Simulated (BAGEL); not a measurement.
**CASPT2(12,9)/cc-pVTZ (density fitting with cc-pvqz-jkfit) run of SiHCl (SMILES [SiH]Cl)**

What is the vertical singlet–triplet gap of SiHCl at CASPT2(12,9)/cc-pVTZ (density fitting with cc-pvqz-jkfit)? 

The results are computed with BAGEL 1.2.2.

2 further runs of the same task are left out: 2 set aside as unsound or not needed.

**1. The molecule**

The species is SiHCl (3 atoms), meant as a singlet with charge 0. As SMILES, `[SiH]Cl`. The shape is that of a PBE0-D4/def2-TZVP optimisation.

Bond lengths: Si1–Cl2 2.077 Å, Si1–H3 1.529 Å. Angles: Cl2–Si1–H3 94.7°.

**2. A single-point energy at CASPT2(12,9)/cc-pVTZ (density fitting with cc-pvqz-jkfit)**

The input, caspt2.json:

```json
{ "bagel" : [

{
  "title" : "molecule",
  "basis" : "cc-pvtz.json",
  "df_basis" : "cc-pvqz-jkfit",
  "angstrom" : true,
  "geometry" : [
    { "atom" : "Si", "xyz" : [   -0.548300,    0.570970,   -0.233910 ] },
    { "atom" : "Cl", "xyz" : [    1.275420,    0.352820,    0.736230 ] },
    { "atom" : "H", "xyz" : [   -0.727130,   -0.923790,   -0.502320 ] }
  ]
},
{
  "title" : "hf"
},
{
  "title" : "casscf",
  "nstate" : 1,
  "nact" : 9,
  "nclosed" : 10,
  "maxiter" : 200,
  "natocc" : true
},
{
  "title" : "print",
  "file" : "orbitals.molden",
  "orbitals" : true
},
{
  "title" : "smith",
  "method" : "caspt2",
  "ms" : true,
  "xms" : true,
  "sssr" : true,
  "shift" : 0.0,
  "ncore" : 10
}

]}
```

The basis set cc-pVTZ is read from a file made from the Basis Set Exchange's data (not shown).

Launch:

```bash
$ BAGEL_NUM_THREADS=1 BAGEL caspt2.json > caspt2.out
```

Output:

```text
* using 1 threads per process

  ===============================================================
  ===============================================================

  *** Geometry ***

  { "atom" : "Si", "xyz" : [     -1.036137,      1.078977,     -0.442026 ] },
  { "atom" : "Cl", "xyz" : [      2.410194,      0.666733,      1.391273 ] },
  { "atom" : "H", "xyz" : [     -1.374077,     -1.745710,     -0.949247 ] },

  Number of auxiliary basis functions:      347

  Since a DF basis is specified, we compute 2- and 3-index integrals:
    o Being stored without compression. Storage requirement is 0.019 GB

  Number of basis functions:       82
  Number of electrons      :       32

    * METHOD: MOLECULE                             0.13

  *** RHF ***

  === Nuclear Repulsion ===
    68.8355159980

      * DIIS with orbital gradients will be used.

[... 6 lines left out ...]
    * SCF iteration converged.
[... 1 line left out ...]
    * Permanent dipole moment:
[... 22 lines left out ...]
    * Second-order optimization converged. *
[... 11 lines left out ...]
     * ci vector, state   0, <S^2> = 0.0000
[... 5 lines left out ...]
    * METHOD: CASSCF                              11.73

    * METHOD: PRINT                                0.02

  === SMITH program ===

    * freezing 10 orbitals

    * Approximate memory requirement for SMITH calulation per MPI process:
      o Storage requirement for T-amplitude, lambda, and residual is 0.01 GB
      o Storage requirement for MO integrals is 0.00 GB
    * Calculating and saving rdm4f

    * Zeroth order energy : state  0       -7.0929825373

    * CASPT2 iteration is performed using redundant basis

      ---- iteration ----

        0    -0.24538930     0.00668355      0.44
        1    -0.24694064     0.00080512      0.61
        2    -0.24699030     0.00012278      0.49
        3    -0.24699113     0.00001884      0.44
        4    -0.24699117     0.00000341      0.39
        5    -0.24699117     0.00000053      0.42

      -------------------

    * CASPT2 energy : state  0     -749.3390734789
        reference weight              0.9115137184

    * METHOD: SMITH                                5.77

  ===============================================================
```

Wall time 20 s (1 thread of Intel Xeon 6975P-C (Granite Rapids), shared host); peak memory 0.61 GiB.

**3. The triplet at the same level**

The input, input.json:

```json
{ "bagel" : [

{
  "title" : "molecule",
  "basis" : "cc-pvtz.json",
  "df_basis" : "cc-pvqz-jkfit",
  "angstrom" : "true",
  "geometry" : [
    { "atom" : "Si", "xyz" : [      -0.548300,       0.570970,      -0.233910 ] },
    { "atom" : "Cl", "xyz" : [       1.275420,       0.352820,       0.736230 ] },
    { "atom" : "H", "xyz" : [      -0.727130,      -0.923790,      -0.502320 ] }
  ]
},

{
  "title" : "hf"
},

{
  "title" : "casscf",
  "nstate" : 1,
  "nact" : 9,
  "nclosed" : 10,
  "nspin" : 2,
  "maxiter" : 200,
  "natocc" : "true"
},

{
  "title" : "print",
  "file" : "orbitals.molden",
  "orbitals" : "true"
},

{
  "title" : "smith",
  "method" : "caspt2",
  "ms" : "true",
  "xms" : "true",
  "sssr" : "true",
  "shift" : 0.0,
  "ncore" : 10
}

]}
```

The basis set cc-pVTZ is read from a file made from the Basis Set Exchange's data (not shown).

Launch:

```bash
$ BAGEL_NUM_THREADS=1 BAGEL input.json > input.out
```

Output:

```text
* using 1 threads per process

  ===============================================================
  ===============================================================

  *** Geometry ***

  { "atom" : "Si", "xyz" : [     -1.036137,      1.078977,     -0.442026 ] },
  { "atom" : "Cl", "xyz" : [      2.410194,      0.666733,      1.391273 ] },
  { "atom" : "H", "xyz" : [     -1.374077,     -1.745710,     -0.949247 ] },

  Number of auxiliary basis functions:      347

  Since a DF basis is specified, we compute 2- and 3-index integrals:
    o Being stored without compression. Storage requirement is 0.019 GB

  Number of basis functions:       82
  Number of electrons      :       32

    * METHOD: MOLECULE                             0.16

  *** RHF ***

  === Nuclear Repulsion ===
    68.8355159980

      * DIIS with orbital gradients will be used.

[... 6 lines left out ...]
    * SCF iteration converged.
[... 1 line left out ...]
    * Permanent dipole moment:
[... 22 lines left out ...]
    * Second-order optimization converged. *
[... 11 lines left out ...]
     * ci vector, state   0, <S^2> = 2.0000
[... 5 lines left out ...]
    * METHOD: CASSCF                              10.20

    * METHOD: PRINT                                0.01

  === SMITH program ===

    * freezing 10 orbitals

    * Approximate memory requirement for SMITH calulation per MPI process:
      o Storage requirement for T-amplitude, lambda, and residual is 0.01 GB
      o Storage requirement for MO integrals is 0.00 GB
    * Calculating and saving rdm4f

    * Zeroth order energy : state  0       -6.7421841986

    * CASPT2 iteration is performed using redundant basis

      ---- iteration ----

        0    -0.24685916     0.00545388      0.27
        1    -0.24803665     0.00061789      0.53
        2    -0.24807656     0.00010284      0.54
        3    -0.24807730     0.00001504      0.53
        4    -0.24807734     0.00000322      0.55
        5    -0.24807734     0.00000042      0.54

      -------------------

    * CASPT2 energy : state  0     -749.2818777691
        reference weight              0.9062606298

    * METHOD: SMITH                                6.33

  ===============================================================
```

Run time: 20 s. Hardware: 1 thread of Intel Xeon 6975P-C (Granite Rapids), shared host; peak memory 0.43 GiB.

**4. Results**

At CASPT2(12,9)/cc-pVTZ (density fitting with cc-pvqz-jkfit), 10 core orbitals frozen:

| quantity | value |
| --- | --- |
| singlet: total energy | -749.33907 Eh |
| triplet: total energy | -749.28188 Eh |
| vertical energy of the triplet above the singlet | 1.556 eV |

**Reading.** At this shape the triplet lies 1.56 eV (150 kJ/mol) above the singlet.
